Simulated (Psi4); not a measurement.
# C2H3S− (SMILES C=C[S-]) at CAM-B3LYP/6-31+G(d,p) (spherical functions, sweep point 5)

What is the vertical ionisation energy of C2H3S− at CAM-B3LYP/6-31+G** (spherical functions, sweep point 5)? 

Program for the calculation: Psi4 1.11.

### 1 The structure to begin with

C2H3S− has 6 atoms, charge -1, and is taken as a singlet. SMILES: `C=C[S-]`. Geometry: relaxed at GFN2-xTB.

Bond lengths: C1–C2 1.339 Å, C2–S3 1.705 Å, C1–H4 1.079 Å, C1–H5 1.084 Å, C2–H6 1.095 Å. Angles: C1–C2–S3 127.1°, C1–C2–H6 118.2°, S3–C2–H6 114.7°, C2–C1–H4 121.5°, C2–C1–H5 121.8°, H4–C1–H5 116.7°.

### 2 A single-point energy at CAM-B3LYP/6-31+G(d,p) (spherical functions, sweep point 5)

Contents of input.dat:

```
memory 1600 mb

molecule {
  -1 1
  C     -0.87065352     0.41893338    -1.01344122
  C      0.72246119    -0.12281330     0.87743763
  S      1.78169048    -3.03741349     1.74945175
  H     -1.64780339    -1.04222175    -2.20461119
  H     -1.43951777     2.34210766    -1.42649756
  H      1.45380410     1.44140750     2.01766058
  units bohr
  symmetry c1
}

set {
  basis                6-31+G**
  puream               true
  scf_type             pk
  dft_radial_points    99
  dft_spherical_points 590
}

energy("cam-b3lyp")
```

The run is started by

```sh
$ psi4 -n 1 input.dat output.dat
```

output.dat:

```text
Psi4 1.11 release

   => Loading Basis Set <=

    Name: 6-31+G**
    Role: ORBITAL
    Keyword: BASIS

         ---------------------------------------------------------
                                   SCF
                              RKS Reference
                        1 Threads,   1525 MiB Core
         ---------------------------------------------------------

  ==> Geometry <==

    Molecular point group: c1
    Full point group: C1

    Geometry (in Bohr), charge = -1, multiplicity = 1:

       Center              X                  Y                   Z               Mass
    ------------   -----------------  -----------------  -----------------  -----------------
         C           -1.778175034381     1.957968458883    -1.906313354639    12.000000000000
         C           -0.185060324381     1.416221778883    -0.015434504639    12.000000000000
         S            0.874168965619    -1.498378411117     0.856579615361    31.972071174400
         H           -2.555324904381     0.496813328883    -3.097483324639     1.007825032230
         H           -2.347039284381     3.881142738883    -2.319369694639     1.007825032230
         H            0.546282585619     2.980442578883     1.124788445361     1.007825032230

  Running in c1 symmetry.

[... 82 lines left out ...]
    Weights Tolerance      =       1.00E-15
[... 54 lines left out ...]
   @RKS iter SAD:  -475.50160277888892   -4.75502e+02   0.00000e+00
[... 1 line left out ...]
   @RKS iter   2:  -475.83457553630996    4.04316e-02   1.01115e-02 DIIS/ADIIS
[... 1 line left out ...]
   @RKS iter   4:  -476.16950897321624   -2.11830e-03   5.21360e-04 DIIS/ADIIS
[... 1 line left out ...]
   @RKS iter   6:  -476.17044031001262   -3.23229e-05   3.53524e-05 DIIS
[... 1 line left out ...]
   @RKS iter   8:  -476.17045042710004   -1.77260e-06   2.80748e-06 DIIS
[... 1 line left out ...]
  Energy and wave function converged.
[... 26 lines left out ...]
    Final Occupation by Irrep:
              A
    DOCC [    16 ]
    NA   [    16 ]
    NB   [    16 ]

  @RKS Final Energy:  -476.17045055175254

   => Energetics <=

    Nuclear Repulsion Energy =             85.2877945363895975
    One-Electron Energy =                -830.5315609396076297
    Two-Electron Energy =                 297.4207841586925269
    DFT Exchange-Correlation Energy =     -28.3474683072270217
    Empirical Dispersion Energy =           0.0000000000000000
    VV10 Nonlocal Energy =                  0.0000000000000000
    Total Energy =                       -476.1704505517525376

Computation Completed

Properties will be evaluated at   0.000000,   0.000000,   0.000000 [a0]

Properties computed using the SCF density matrix

 Multipole Moments:

 ------------------------------------------------------------------------------------
     Multipole            Electronic (a.u.)      Nuclear  (a.u.)        Total (a.u.)
 ------------------------------------------------------------------------------------

 L = 1.  Multiply by 2.5417464519 to convert [e a0] to [Debye]
 Dipole X            :          1.8103495           -2.1487903           -0.3384408
 Dipole Y            :         -2.7195321            3.6294855            0.9099534
 Dipole Z            :          1.8341823           -2.1172779           -0.2830956
 Magnitude           :                                                    1.0112865

 ------------------------------------------------------------------------------------

	total time  =          9 seconds =       0.15 minutes

    Psi4 run time: 0:00:09.16
```

It took 11 s on 1 thread of Intel Xeon Platinum 8488C (Sapphire Rapids), shared host; peak memory 0.94 GiB.

### 3 Doublet neutral C2H3S at the same level

Contents of job.in:

```
memory 1600 MB

molecule {
  0 2
  C     -0.87065352     0.41893338    -1.01344122
  C      0.72246119    -0.12281330     0.87743763
  S      1.78169048    -3.03741349     1.74945175
  H     -1.64780339    -1.04222175    -2.20461119
  H     -1.43951777     2.34210766    -1.42649756
  H      1.45380410     1.44140750     2.01766058
  units au
  symmetry c1
}

set basis 6-31+G**
set reference uks
set puream true
set scf_type pk
set dft_radial_points 99
set dft_spherical_points 590
set maxiter 150

E = energy("cam-b3lyp")
print_variables()
```

The run is started by

```sh
$ psi4 job.in job.out -n 1
```

job.out, shortened:

```text
[...]
  Running in c1 symmetry.
[...]
   @UKS iter   3:  -476.05667385845157   -5.16854e-01   2.41203e-03 DIIS/ADIIS
[...]
   @UKS iter  12:  -476.08297860049669   -5.92921e-08   6.08445e-07 DIIS
[...]
   @S^2 Expected:                7.500000000E-01
[...]
```

It took 17 s on 1 thread of Intel Xeon Platinum 8488C (Sapphire Rapids), shared host; peak memory 0.94 GiB.

### 4 Outcome

Level: CAM-B3LYP/6-31+G** (spherical functions, sweep point 5).

```
                                                 quantity          value
                             singlet C2H3S−: total energy  -476.17045 Eh
                              singlet C2H3S−: HOMO energy       -1.29 eV
                              singlet C2H3S−: LUMO energy        4.74 eV
                            singlet C2H3S−: HOMO–LUMO gap        6.03 eV
                      doublet neutral C2H3S: total energy  -476.08298 Eh
                     doublet neutral C2H3S: dipole moment         0.91 D
doublet neutral C2H3S: HOMO energy (highest over α and β)       -7.65 eV
 doublet neutral C2H3S: LUMO energy (lowest over α and β)       -3.26 eV
                              doublet neutral C2H3S: ⟨S²⟩          0.753
      vertical ionisation energy (to the doublet neutral)       2.380 eV
```

What this shows: Removing an electron at fixed nuclei costs 2.38 eV (55 kcal/mol). The negative HOMO energy of the first species, 1.29 eV, lies 1.09 eV below that difference.
